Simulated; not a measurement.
System: TlInTe₂ (I4/mcm, No. 140). Method: PBE-D3(BJ) (PAW).

Settings: plane-wave cutoff 520 eV, scalar-relativistic PAW data made under PBE.

Computed at the level's own relaxed cell.

Q: Give the computed lattice constant a and lattice parameter c.

A: 
* **lattice constant a**: 8.447 Å
* **lattice parameter c**: 7.188 Å

Note: a distance lies near a switch of the dispersion term, which can move the cell.

Spin–orbit coupling is not included; it can shift volumes and moduli of such heavy elements.

Static lattice: no zero-point or thermal effects.

Cost on a shared machine: very roughly 100 core-seconds.
